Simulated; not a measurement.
[H···H···SiH], doublet: transfer scan

Starting geometry:

```csv
atom,x (Å),y (Å),z (Å)
H,-2.6780,0.0479,0.0000
H,-1.9330,0.0479,0.0000
Si,0.1460,0.0479,0.0000
H,0.5424,-1.4316,0.0000
```

From there H2 is moved from one fragment to the other while all else, the fragments' distance too, stays fixed; atoms are numbered as listed. Energies are in kJ/mol, counted from the starting geometry at the same level.

Basis cc-pVTZ. Correlated methods freeze the noble-gas cores. R marks a restricted (for open shells ROHF) determinant, U an unrestricted one. Active spaces: valence = (7e, 7o) chosen from the atoms' valence shells.

Unrestricted rows (U) aren't spin-pure: their determinants' ⟨S²⟩ exceeds S(S+1) by up to 0.23, so they mix in states of higher spin. Coupled cluster chose its determinant by trial CCSD, here up to 0.46 eV above the lowest Hartree–Fock solution of its kind, and MP2 stands on that determinant too. A value is left out where its run failed or describes another state than the reference as far as symmetry and spin tell, or, spin-broken singlets apart, can't be checked. The reference follows the lowest state, whose symmetry changes from A'' to A' between 1.110 and 1.293.

Full CI isn't at hand for all of this; UCCSDT(Q) serves as the reference, and is uncertain by about the last step of the cluster series. The frozen core follows each run's orbitals, which can shift R against U totals by a few meV.

| distance H1-H2 (Å) | UCCSDT(Q) | error UMP2 | error UCCSD | error BCCD(T) | error RCCSDT | error CASSCF (valence space) | error NEVPT2 (valence space) |
| --- | --- | --- | --- | --- | --- | --- | --- |
| 0.693 | 3.9 | -0.9 | -0.4 | -0.1 | 0.0 | 0.5 | 0.5 |
| 0.745 | 0.0 | 0.0 | 0.0 | 0.0 | 0.0 | 0.0 | 0.0 |
| 0.836 | 13.3 | 2.2 | 0.9 | 0.2 | 0.0 | -0.3 | -1.0 |
| 0.928 | 41.4 | 5.9 | 2.4 | 0.4 | 0.1 | 0.2 | -2.5 |
| 1.019 | 75.2 | 25.6 | 6.0 | 0.8 | 0.2 | 1.0 | -4.9 |
| 1.110 | 109.3 | 16.7 | 7.1 | 1.6 | 0.4 | 1.0 | -6.0 |
| 1.201 | – | – | – | – | – | – | – |
| 1.293 | 130.9 | 0.1 | 1.9 | 0.3 | 0.1 | -10.2 | -1.6 |
| 1.384 | – | – | – | – | – | – | – |

Errors are those of relative energies. In total energy the starting point itself misses UCCSDT(Q) by: UMP2 95.3, UCCSD 12.8, BCCD(T) 2.8, RCCSDT 0.4, CASSCF (valence space) 276.9, NEVPT2 (valence space) 83.8 kJ/mol.

Spread of the error over the points with a reference, to 1.293 Å (largest less smallest): RCCSDT 0.4, BCCD(T) 1.7, NEVPT2 (valence space) 6.4, UCCSD 7.5, CASSCF (valence space) 11.2, UMP2 26.5 kJ/mol.

Cost: 153 timed runs behind this (inputs of 4 atoms) took 0.72 s to 5.4 min of wall time each (median 5.5 s), on one thread of Arm Neoverse V2. Of these: BCCD(T)/cc-pVTZ (9 runs), 7 to 10 s each; CCSD(T)/cc-pVTZ (18 runs), 5.5 to 77 s each; CCSDT(Q)/cc-pVTZ (18 runs), 73 s to 5.4 min each. Launch command: `dft run in.yaml --threads 1 --pin off --events-out ev --progress --plain --max-ram 2393MiB`. This isn't a like-for-like benchmark. The hosts were shared with other jobs. The program was a development build.
